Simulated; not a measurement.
The gradient vanishes at this geometry of AlCl3.

```xyz
4

Al    -0.0202     0.1536     0.8213
Cl    -1.5513    -0.7200    -0.6208
Cl    -0.2158     1.5011    -1.0045
Cl     1.7874    -0.9347     0.8040
```
Charge 0, spin multiplicity 3.

Is this stationary point a minimum or a saddle point for PBE0/def2-TZVP, unrestricted? Give the evidence from the Hessian.

Minimum. Harmonic wavenumbers (cm⁻¹): 97, 135, 235, 275, 394, 524. At this level the state lies 92.5 kcal/mol above the end found at multiplicity 1. At this point <S²> = 2.01.
